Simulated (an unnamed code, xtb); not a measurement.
**Relative energy of two isomers of C4H11N**

Structure I: `CC(C)(C)N`, a singlet. Structure II: `CC[C@H](C)N`, a singlet. Both are isolated molecules in the gas phase, relaxed with PBE-D3(BJ)/def2-SVP; the shapes shown needn't be the lowest conformers.

I (Å):

| atom | x (Å) | y (Å) | z (Å) |
| --- | --- | --- | --- |
| C | -0.7862 | -0.5530 | -1.7419 |
| C | 0.5476 | -0.1590 | -1.0876 |
| C | 1.0905 | -1.3328 | -0.2568 |
| C | 0.3397 | 1.0720 | -0.1784 |
| N | 1.5131 | 0.0962 | -2.1736 |
| H | -1.5496 | -0.8053 | -0.9789 |
| H | -0.6433 | -1.4267 | -2.4077 |
| H | -1.1867 | 0.2817 | -2.3553 |
| H | 1.2566 | -2.2162 | -0.9041 |
| H | 2.0607 | -1.0675 | 0.2142 |
| H | 0.3881 | -1.6103 | 0.5545 |
| H | -0.3879 | 0.8728 | 0.6364 |
| H | 1.2976 | 1.3780 | 0.2926 |
| H | -0.0404 | 1.9339 | -0.7664 |
| H | 2.4079 | 0.3965 | -1.7609 |
| H | 1.1885 | 0.9029 | -2.7259 |

II (Å):

```yaml
atoms:
  - { symbol: C, position_ang: [0.6387, -0.7489, 2.3579] }
  - { symbol: C, position_ang: [-0.7098, -0.1566, 1.9515] }
  - { symbol: C, position_ang: [-0.6924, 0.5884, 0.5970] }
  - { symbol: C, position_ang: [-2.0596, 1.2039, 0.2914] }
  - { symbol: N, position_ang: [-0.2694, -0.2194, -0.5519] }
  - { symbol: H, position_ang: [1.4140, 0.0401, 2.4559] }
  - { symbol: H, position_ang: [0.5796, -1.2824, 3.3275] }
  - { symbol: H, position_ang: [1.0010, -1.4790, 1.6039] }
  - { symbol: H, position_ang: [-1.4762, -0.9640, 1.8942] }
  - { symbol: H, position_ang: [-1.0637, 0.5421, 2.7415] }
  - { symbol: H, position_ang: [0.0469, 1.4192, 0.6847] }
  - { symbol: H, position_ang: [-2.3836, 1.8962, 1.0941] }
  - { symbol: H, position_ang: [-2.0310, 1.7545, -0.6687] }
  - { symbol: H, position_ang: [-2.8331, 0.4101, 0.2041] }
  - { symbol: H, position_ang: [-0.8879, -1.0400, -0.6343] }
  - { symbol: H, position_ang: [0.6730, -0.5982, -0.3942] }
```

Runs give these differences E(II) − E(I): GFN2-xTB +3.2 kcal/mol; HF/STO-3G +1.5 kcal/mol (at GFN2-xTB geometries); r2SCAN-D4/def2-SVP +2.7 kcal/mol (at GFN2-xTB geometries).

Task: Estimate E(II) − E(I) at the level CCSD(T)/def2-SVP + ΔMP2/def2-TZVPP.

Result: Calculated at CCSD(T)/def2-SVP + ΔMP2/def2-TZVPP: E(II) − E(I) = +3.7 kcal/mol, so structure I lies lower.

How the difference moves with the method:

```
                             level             geometry  E(II) − E(I) (kcal/mol)  departure from the last row (kcal/mol)  job, with rough time for the two
                          GFN2-xTB             GFN2-xTB                      +3.2                                    −0.6                      optimisation
                         HF/STO-3G             GFN2-xTB                      +1.5                                    −2.2              single point, 0.32 s
                r2SCAN-D4/def2-SVP             GFN2-xTB                      +2.7                                    −1.0               single point, 2.5 s
               PBE-D3(BJ)/def2-SVP  PBE-D3(BJ)/def2-SVP                      +1.8                                    −1.9                optimisation, 13 s
                       HF/def2-SVP  PBE-D3(BJ)/def2-SVP                      +1.8                                    −1.9           part of the CCSD(T) run
                      MP2/def2-SVP  PBE-D3(BJ)/def2-SVP                      +4.0                                    +0.3           part of the CCSD(T) run
                  CCSD(T)/def2-SVP  PBE-D3(BJ)/def2-SVP                      +3.7                                    −0.1                      single point
CCSD(T)/def2-SVP + ΔMP2/def2-TZVPP  PBE-D3(BJ)/def2-SVP                      +3.7                                                        single point, 30 s
```

As drawn, both hold the same kinds of bond in the same numbers. Structure I has 3 methyl groups, II 2.

None of the levels shown reverses the order. The largest departure from CCSD(T)/def2-SVP + ΔMP2/def2-TZVPP is that of HF/STO-3G, 2.2 kcal/mol. The last row adds to CCSD(T) the change of the MP2 difference between the two basis sets, here +0.1 kcal/mol.

With thermal terms from frequencies at re-optimised GFN2-xTB minima (ideal gas, soft modes damped towards free rotors, one conformer each, 298.15 K, 1 atm): the zero-point term adds +0.5 kcal/mol; ΔH is +4.2 and ΔG +3.9 kcal/mol.

The correlated steps freeze 5 core orbitals. Mirror images aren't counted in ΔG. Run with the unnamed code, xtb 6.7.1; the last row on 2 threads of Intel(R) Xeon(R) 6975P-C (Granite Rapids) on a shared host.
